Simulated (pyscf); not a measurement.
PySCF, gas phase, ωB97X-D3(BJ)/def2-SVP geometries.

Task: Estimate the classical barrier height and the reaction energy of H₃C–N(CH₃)–Ti(NH₂)(NH₂)–N(CH₃)–CH₃ → H₃C–N(CH₃)–Ti(=NH)–N(CH₃)–CH₃ + NH₃ at ωB97M-D3(BJ)/def2-TZVP. The step runs on the singlet surface, breaks N–Ti, H–N and forms H–N; take the reactant's lowest minimum found as zero.

Result: ΔE‡ = 1.66 eV, ΔE = +2.19 eV. Zero-point energy shifts the barrier by -0.09 eV. It is an elimination, with an imaginary mode of 1716i cm⁻¹. On the product side the descent ends in an adduct with a N–Ti contact, 1.53 eV under the separated species and 0.89 eV under the saddle at ωB97X-D3(BJ)/def2-TZVP. At ωB97M-D3(BJ) the saddle lies under the separated products, which points to a path from their complex (located at ωB97X-D3(BJ) alone), and parting the products costs more than the saddle. What is counted as broken (N–Ti) persists as a longer contact in the product adduct; parting that adduct is a step of its own. At the saddle there is also a short H–Ti contact that neither side keeps. H₃C–N(CH₃)–Ti(=NH)–N(CH₃)–CH₃ lies 0.81 eV over its isomer H₃C–CH₂–N(CH₂–CH₃)–Ti(=NH)–NH₂ (electronic energy, ωB97M-D3(BJ)/def2-TZVP). One saddle was located; it need not be the lowest between these sides.
